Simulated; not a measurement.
Reactions of `C=C(O)CCl`.

Program: an electronic-structure code. Geometries: PBE0-D4/def2-TZVP. ΔE: electronic, gas phase. CCSD(T)/CBS is the MP2 limit (def2-TZVPP, def2-QZVPP) plus CCSD(T) − MP2 in def2-TZVPP, frozen cores. This one scheme is used for every species. Double bonds are as drawn, so ΔE can hold a change between cis and trans. DFT in def2-TZVPP. Triplets are unrestricted, without spin–orbit coupling. Each species was taken in one conformer, which may not be the lowest.

| reaction | CCSD(T)/CBS(def2) (kcal/mol) |
| --- | --- |
| `C=C(O)CCl` → `OC/C=C/Cl` | ? |
| `C=C(O)CCl` → `C/C=C(\O)Cl` | ? |
| `C=C(O)CCl` → `[CH2]` (triplet) + `C=C(O)Cl` | 107.0 |
| `C=C(O)CCl` → `C/C(O)=C/Cl` | -4.8 |
| `C=C(O)CCl` + H₂ → `C=CCCl` + H₂O | -18.9 |
| `C=C(O)CCl` → `ClC1CCO1` | 11.6 |
| `C=C(O)CCl` → `CO/C=C/Cl` | 16.6 |
| `C=C(O)CCl` → `C=C(Cl)OC` | ? |
| `C=C(O)CCl` + H₂S → `C=C(O)CS` + HCl | -4.0 |
| `C=C(O)CCl` + H–F → `C=C(F)CCl` + H₂O | 3.7 |

(1) Fill in the missing values. (Best estimate.)

Largest T1 diagnostic: 0.012, for `C/C(O)=C/Cl`.

Answers

(1) The program gave: `C=C(O)CCl` → `OC/C=C/Cl`: +6.4 kcal/mol; `C=C(O)CCl` → `C/C=C(\O)Cl`: -0.1 kcal/mol; `C=C(O)CCl` → `C=C(Cl)OC`: +13.2 kcal/mol.

Wall times of runs on species here (2 to 11 atoms): CCSD(T)/def2-QZVPP single point (6 runs), 0.15 to 8 s each on 2 threads; CCSD(T)/def2-TZVPP single point (17 runs), 0.1 s to 4.1 min each on 2 to 4 threads. They ran on various AMD EPYC, Arm Neoverse and Intel Xeon processors (where recorded). Some hosts were shared with other jobs. The program was a development build.
